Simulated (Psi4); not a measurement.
# PH2 (SMILES [PH2]) at UMP2/cc-pVTZ, part 2 of 2

Psi4 1.11. The steps go on from the part before.

### 3 The quartet, same level

h2p.xyz reads:

```xyz
3
H2P
P      0.525730    -0.309370     0.258210
H      0.114640     1.051490     0.176750
H     -0.640370    -0.742120    -0.434970
```

run_ase.py reads:

```python
import numpy as np
from ase.calculators.psi4 import Psi4
from ase.io import read

mol = read('h2p.xyz')
calc = Psi4(atoms=mol, method='mp2', basis='cc-pVTZ', memory='2200MB', num_threads=1, charge=0, multiplicity=4, label='calc', reference='uhf')
calc.psi4.set_options({'puream': True, 'e_convergence': 1e-09, 'd_convergence': 1e-08, 'scf_type': 'pk', 'num_frozen_docc': 5, 'mp2_type': 'conv', 'maxiter': 100})
mol.calc = calc

print(f'energy: {mol.get_potential_energy():.6f} eV')
```

Command:

```sh
$ python run_ase.py
```

calc.dat:

```text
=> Loading Basis Set <=

    Name: CC-PVTZ
    Role: ORBITAL
    Keyword: BASIS

         ---------------------------------------------------------
                                   SCF
                              UHF Reference
                        1 Threads,   2098 MiB Core
         ---------------------------------------------------------

  ==> Geometry <==

    Molecular point group: c1
    Full point group: C1

    Geometry (in Angstrom), charge = 0, multiplicity = 4:

       Center              X                  Y                   Z               Mass
    ------------   -----------------  -----------------  -----------------  -----------------
         P            0.048183082486    -0.028353718123     0.023665216630    30.973761998420
         H           -0.362906917514     1.332506281877    -0.057794783370     1.007825032230
         H           -1.117916917514    -0.461103718123    -0.669514783370     1.007825032230

  Running in c1 symmetry.

  Rotational constants: A =      9.02270  B =      8.03923  C =      4.25131 [cm^-1]
  Rotational constants: A = 270493.81723  B = 241010.12787  C = 127451.11763 [MHz]
  Nuclear repulsion =   11.408385682516982

  Charge       = 0
  Multiplicity = 4
  Electrons    = 17
  Nalpha       = 10
  Nbeta        = 7

  ==> Algorithm <==

  SCF Algorithm Type is PK.
  DIIS enabled.
  MOM disabled.
  Fractional occupation disabled.
  Guess Type is SAD.
  Energy threshold   = 1.00e-09
  Density threshold  = 1.00e-08
  Integral threshold = 1.00e-12

  ==> Primary Basis <==

  Basis Set: CC-PVTZ
    Blend: CC-PVTZ
    Number of shells: 24
    Number of basis functions: 62
    Number of Cartesian functions: 69
    Spherical Harmonics?: true
    Max angular momentum: 3

  ==> Integral Setup <==

  Using in-core PK algorithm.
   Calculation information:
      Number of atoms:                   3
      Number of AO shells:              24
      Number of primitives:             76
      Number of atomic orbitals:        69
      Number of basis functions:        62

      Integral cutoff                 1.00e-12
      Number of threads:                 1

  Performing in-core PK
  Using 3816162 doubles for integral storage.
  We computed 45150 shell quartets total.
  Whereas there are 45150 unique shell quartets.

  ==> DiskJK: Disk-Based J/K Matrices <==

    J tasked:                  Yes
    K tasked:                  Yes
    wK tasked:                  No
    Memory [MiB]:             1573
    Schwarz Cutoff:          1E-12

  Minimum eigenvalue in the overlap matrix is 3.5382712849E-03.
  Reciprocal condition number of the overlap matrix is 7.7098276796E-04.
    Using symmetric orthogonalization.

  ==> Pre-Iterations <==

  SCF Guess: Superposition of Atomic Densities via on-the-fly atomic UHF (no occupation information).

   -------------------------
    Irrep   Nso     Nmo
   -------------------------
     A         62      62
   -------------------------
    Total      62      62
   -------------------------

  ==> Iterations <==

                        Total Energy        Delta E     RMS |[F,P]|

   @UHF iter SAD:  -341.38561590610743   -3.41386e+02   0.00000e+00
   @UHF iter   1:  -341.65399919945753   -2.68383e-01   2.53951e-03 DIIS/ADIIS
   @UHF iter   2:  -341.67820750555364   -2.42083e-02   8.20278e-04 DIIS/ADIIS
   @UHF iter   3:  -341.68195494301415   -3.74744e-03   2.90399e-04 DIIS/ADIIS
   @UHF iter   4:  -341.68259080984063   -6.35867e-04   9.80055e-05 DIIS
   @UHF iter   5:  -341.68267597716169   -8.51673e-05   3.79785e-05 DIIS
   @UHF iter   6:  -341.68268888668990   -1.29095e-05   1.17953e-05 DIIS
   @UHF iter   7:  -341.68269014347885   -1.25679e-06   3.50062e-06 DIIS
   @UHF iter   8:  -341.68269026365942   -1.20181e-07   9.92550e-07 DIIS
   @UHF iter   9:  -341.68269027225597   -8.59654e-09   3.10355e-07 DIIS
   @UHF iter  10:  -341.68269027298442   -7.28448e-10   7.10707e-08 DIIS
   @UHF iter  11:  -341.68269027302495   -4.05294e-11   1.70645e-08 DIIS
   @UHF iter  12:  -341.68269027302784   -2.89901e-12   5.77993e-09 DIIS
  Energy and wave function converged.

  ==> Post-Iterations <==

   @Spin Contamination Metric:   1.153463135E-02
   @S^2 Expected:                3.750000000E+00
   @S^2 Observed:                3.761534631E+00
   @S   Expected:                1.500000000E+00
   @S   Observed:                1.500000000E+00

    Orbital Energies [Eh]
    ---------------------

    Alpha Occupied:

       1A    -80.019205     2A     -7.556395     3A     -5.461435
       4A     -5.453229     5A     -5.449125     6A     -0.913569
       7A     -0.576490     8A     -0.552268     9A     -0.419355
      10A     -0.181823

    Alpha Virtual:

      11A      0.123232    12A      0.288551    13A      0.290731
      14A      0.356149    15A      0.356326    16A      0.374589
      17A      0.376224    18A      0.378815    19A      0.436291
      20A      0.545773    21A      0.637590    22A      0.719738
      23A      0.937821    24A      1.004794    25A      1.021976
      26A      1.053751    27A      1.214846    28A      1.313639
      29A      1.447536    30A      1.460116    31A      1.462192
      32A      1.519510    33A      1.603009    34A      1.659777
      35A      1.723590    36A      1.727059    37A      1.732446
      38A      1.811451    39A      1.922033    40A      1.925649
      41A      2.185501    42A      2.302837    43A      2.638361
      44A      2.780452    45A      2.923903    46A      3.463406
      47A      3.520325    48A      3.524908    49A      3.648745
      50A      3.832847    51A      3.849227    52A      3.880921
      53A      3.904606    54A      4.007697    55A      4.215994
      56A      4.243780    57A      4.257961    58A      4.418271
      59A      4.465205    60A      4.466573    61A      5.016887
      62A      5.585259

    Beta Occupied:

       1A    -80.001526     2A     -7.532615     3A     -5.426646
       4A     -5.424592     5A     -5.420199     6A     -0.748764
       7A     -0.485252

    Beta Virtual:

       8A     -0.020491     9A      0.040219    10A      0.165919
      11A      0.204659    12A      0.314014    13A      0.363169
      14A      0.438614    15A      0.448771    16A      0.472923
      17A      0.483027    18A      0.496119    19A      0.536317
      20A      0.583106    21A      0.734638    22A      0.804561
      23A      0.996879    24A      1.029713    25A      1.064720
      26A      1.108900    27A      1.271572    28A      1.360085
      29A      1.500415    30A      1.512130    31A      1.517328
      32A      1.581275    33A      1.666716    34A      1.725369
      35A      1.777918    36A      1.793029    37A      1.804454
      38A      1.881190    39A      1.952020    40A      1.969368
      41A      2.255624    42A      2.381245    43A      2.691523
      44A      2.822391    45A      2.960351    46A      3.481232
      47A      3.541723    48A      3.543037    49A      3.668047
      50A      3.852276    51A      3.868220    52A      3.905560
      53A      3.929031    54A      4.034864    55A      4.239333
      56A      4.268223    57A      4.280308    58A      4.444080
      59A      4.483778    60A      4.488848    61A      5.032753
      62A      5.606499

    Final Occupation by Irrep:
              A
    DOCC [     7 ]
    SOCC [     3 ]
    NA   [    10 ]
    NB   [     7 ]

  @UHF Final Energy:  -341.68269027302784

   => Energetics <=

    Nuclear Repulsion Energy =             11.4083856825169825
    One-Electron Energy =                -494.5596609023209567
    Two-Electron Energy =                 141.4685849467760761
    Total Energy =                       -341.6826902730279016

  UHF NO Occupations:
  HONO-2 :    8  A 1.0000000
  HONO-1 :    9  A 1.0000000
  HONO-0 :   10  A 1.0000000
  LUNO+0 :   11  A 0.0029905
  LUNO+1 :   12  A 0.0027751
  LUNO+2 :   13  A 0.0000046
  LUNO+3 :   14  A 0.0000039

Computation Completed

Properties will be evaluated at   0.000000,   0.000000,   0.000000 [a0]

Properties computed using the SCF density matrix

 Multipole Moments:

 ------------------------------------------------------------------------------------
     Multipole            Electronic (a.u.)      Nuclear  (a.u.)        Total (a.u.)
 ------------------------------------------------------------------------------------

 L = 1.  Multiply by 2.5417464519 to convert [e a0] to [Debye]
 Dipole X            :          1.4653490           -1.4325590            0.0327899
 Dipole Y            :         -0.8623054            0.8430008           -0.0193047
 Dipole Z            :          0.7197081           -0.7036042            0.0161039
 Magnitude           :                                                    0.0413181

 ------------------------------------------------------------------------------------

	total time  =          1 seconds =       0.02 minutes
 MINTS: Wrapper to libmints.

   Calculation information:
      Number of threads:                 1
      Number of atoms:                   3
      Number of AO shells:              24
      Number of SO shells:              24
      Number of primitives:             76
      Number of atomic orbitals:        69
      Number of basis functions:        62

      Number of irreps:                  1
      Integral cutoff                 1.00e-12
      Number of functions per irrep: [  62 ]

 OEINTS: Overlap, kinetic, potential, dipole, and quadrupole integrals
         stored in file 35.

      Computing two-electron integrals...done
      Computed 1740633 non-zero two-electron integrals.
        Stored in file 33.

  Module OCC Options:
  ----------------------------------------------------------------------------
  ACTIVE                        => (empty)
  BASIS_RELATIVISTIC            => (empty)
  BENCH                         => (empty)
  CACHELEVEL                    => (empty)
  CCL_ENERGY                    => (empty)
  CC_MAXITER                    => (empty)
  CC_TYPE                       => (empty)
  CEPA_OS_SCALE                 => (empty)
  CEPA_SOS_SCALE                => (empty)
  CEPA_SS_SCALE                 => (empty)
  CEPA_TYPE                     => (empty)
  CI_TYPE                       => (empty)
  CUBEPROP_BASIS_FUNCTIONS      => (empty)
  CUBEPROP_FILEPATH             => (empty)
  CUBEPROP_ISOCONTOUR_THRESHOLD => (empty)
  CUBEPROP_ORBITALS             => (empty)
  CUBEPROP_TASKS                => (empty)
  CUBIC_BASIS_TOLERANCE         => (empty)
  CUBIC_BLOCK_MAX_POINTS        => (empty)
  CUBIC_GRID_OVERAGE            => (empty)
  CUBIC_GRID_SPACING            => (empty)
  CUTOFF                        => (empty)
  DDX                           => (empty)
  DEBUG                         => (empty)
  DERTYPE                       => (empty)
  DF_BASIS_CC                   => (empty)
  DIE_IF_NOT_CONVERGED          => (empty)
  DIIS_MAX_VECS                 => (empty)
  DIIS_MIN_VECS                 => (empty)
  DKH_ORDER                     => (empty)
  DOCC                          => (empty)
  DO_DIIS                       => (empty)
  DO_LEVEL_SHIFT                => (empty)
  DO_SCS                        => (empty)
  DO_SOS                        => (empty)
  E3_SCALE                      => (empty)
  EA_POLES                      => (empty)
  EKT_EA                        => (empty)
  EKT_IP                        => (empty)
  EP_EA_POLES                   => (empty)
  EP_IP_POLES                   => (empty)
  EP_MAXITER                    => (empty)
  EXTERNAL_POTENTIAL_SYMMETRY   => (empty)
  E_CONVERGENCE                 => 1e-09           !
  FREEZE_CORE                   => (empty)
  FREEZE_CORE_POLICY            => (empty)
  FROZEN_DOCC                   => (empty)
  FROZEN_UOCC                   => (empty)
  INTEGRAL_PACKAGE              => (empty)
  IP_POLES                      => (empty)
  LEVEL_SHIFT                   => (empty)
  LITERAL_CFOUR                 => (empty)
  LS_THC_BASIS_TOLERANCE        => (empty)
  LS_THC_DF                     => (empty)
  LS_THC_PRUNING_SCHEME         => (empty)
  LS_THC_RADIAL_POINTS          => (empty)
  LS_THC_SPHERICAL_POINTS       => (empty)
  LS_THC_S_EPSILON              => (empty)
  LS_THC_WEIGHTS_TOLERANCE      => (empty)
  MAT_NUM_COLUMN_PRINT          => (empty)
  MAX_MOGRAD_CONVERGENCE        => (empty)
  MAX_RADIAL_MOMENT             => (empty)
  MBIS_D_CONVERGENCE            => (empty)
  MBIS_MAXITER                  => (empty)
  MBIS_PRUNING_SCHEME           => (empty)
  MBIS_RADIAL_POINTS            => (empty)
  MBIS_SPHERICAL_POINTS         => (empty)
  MOGRAD_DAMPING                => (empty)
  MOLDEN_WITH_VIRTUAL           => (empty)
  MO_MAXITER                    => (empty)
  MO_READ                       => (empty)
  MO_STEP_MAX                   => (empty)
  MO_WRITE                      => (empty)
  MP2_OS_SCALE                  => (empty)
  MP2_SOS_SCALE                 => (empty)
  MP2_SOS_SCALE2                => (empty)
  MP2_SS_SCALE                  => (empty)
  MP2_TYPE                      => CONV            !
  MP_TYPE                       => (empty)
  NAT_ORBS                      => (empty)
  NUM_FROZEN_DOCC               => 5               !
  NUM_FROZEN_UOCC               => (empty)
  NUM_GPUS                      => (empty)
  OCC_ORBS_PRINT                => (empty)
  OEPROP                        => (empty)
  OPT_METHOD                    => (empty)
  ORBITAL_OPTIMIZER_PACKAGE     => (empty)
  ORB_OPT                       => FALSE           !
  ORB_RESP_SOLVER               => (empty)
  ORTH_TYPE                     => (empty)
  OS_SCALE                      => (empty)
  PARENT_SYMMETRY               => (empty)
  PCG_BETA_TYPE                 => (empty)
  PCG_CONVERGENCE               => (empty)
  PCG_MAXITER                   => (empty)
  PCM                           => (empty)
  PE                            => (empty)
  PRINT                         => (empty)
  PRINT_NOONS                   => (empty)
  PROPERTIES                    => (empty)
  PROPERTIES_ORIGIN             => (empty)
  PUREAM                        => TRUE            !
  QC_MODULE                     => (empty)
  RAS1                          => (empty)
  RAS2                          => (empty)
  RAS3                          => (empty)
  RAS4                          => (empty)
  RELATIVISTIC                  => (empty)
  RELAXED                       => (empty)
  REMP_A                        => (empty)
  RESTRICTED_DOCC               => (empty)
  RESTRICTED_UOCC               => (empty)
  RMS_MOGRAD_CONVERGENCE        => (empty)
  R_CONVERGENCE                 => (empty)
  SCF_TYPE                      => PK              !
  SCREENING                     => (empty)
  SCS_TYPE                      => (empty)
  SOCC                          => (empty)
  SOS_TYPE                      => (empty)
  SPIN_SCALE_TYPE               => NONE            !
  SS_SCALE                      => (empty)
  SYMMETRIZE                    => (empty)
  TPDM_ABCD_TYPE                => (empty)
  WFN                           => (empty)
  WFN_TYPE                      => OMP2            !
  WRITER_FILE_LABEL             => (empty)
  ZORA_BASIS_TOLERANCE          => (empty)
  ZORA_NR_DEBUG                 => (empty)
  ZORA_PRUNING_SCHEME           => (empty)
  ZORA_RADIAL_POINTS            => (empty)
  ZORA_SPHERICAL_POINTS         => (empty)

 ==============================================================================
 ==============================================================================
 ==============================================================================

                             MP2

 ==============================================================================
 ==============================================================================
 ==============================================================================

	MO spaces per irreps...

	IRREP   FC   AOCC  BOCC  AVIR    BVIR  FV
	==========================================
	   A     5     5     2    52     55     0
	==========================================

	Computing MP2 energy using SCF MOs (Canonical MP2)...
	==============================================================================
	Nuclear Repulsion Energy (a.u.)    :    11.40838568251698
	SCF Energy (a.u.)                  :  -341.68269027302784
	REF Energy (a.u.)                  :  -341.68269027302784
	Alpha-Alpha Contribution (a.u.)    :    -0.02384055067154
	Alpha-Beta Contribution (a.u.)     :    -0.08827965936241
	Beta-Beta Contribution (a.u.)      :    -0.00196298718580
	Scaled_SS Correlation Energy (a.u.):    -0.00860117928578
	Scaled_OS Correlation Energy (a.u.):    -0.10593559123490
	SCS-MP2 Total Energy (a.u.)        :  -341.79722704354856
	SOS-MP2 Total Energy (a.u.)        :  -341.78862586426277
	SCSN-MP2 Total Energy (a.u.)       :  -341.72810449965675
	SCS-MP2-VDW Total Energy (a.u.)    :  -341.80859000594046
	SOS-PI-MP2 Total Energy (a.u.)     :  -341.80628179613524
	MP2 Correlation Energy (a.u.)      :    -0.11408319721975
	MP2 Total Energy (a.u.)            :  -341.79677347024762
	==============================================================================

	total time  =          1 seconds =       0.02 minutes
```

The script printed:

```text
energy: -9300.763945 eV
```

It took 2.2 s on 1 thread of AMD EPYC 9R45 (Zen 5), shared host; peak memory 0.45 GiB.

### 4 Results

This closing draws on all 2 parts.

Level: UMP2/cc-pVTZ, 5 core orbitals frozen.

```
                                                           quantity          value
                                              doublet: total energy  -342.02420 Eh
doublet: HOMO energy (Hartree–Fock orbitals) (highest over α and β)      -10.24 eV
 doublet: LUMO energy (Hartree–Fock orbitals) (lowest over α and β)        1.11 eV
               doublet: correlation energy (5 core orbitals frozen)     -137.4 mEh
                         doublet: ⟨S²⟩ of the reference determinant          0.769
                                              quartet: total energy  -341.79677 Eh
quartet: HOMO energy (Hartree–Fock orbitals) (highest over α and β)       -4.95 eV
 quartet: LUMO energy (Hartree–Fock orbitals) (lowest over α and β)       -0.56 eV
               quartet: correlation energy (5 core orbitals frozen)     -114.1 mEh
                         quartet: ⟨S²⟩ of the reference determinant          3.762
                   vertical energy of the quartet above the doublet       6.189 eV
```

At this shape the quartet lies 6.19 eV (143 kcal/mol) above the doublet.
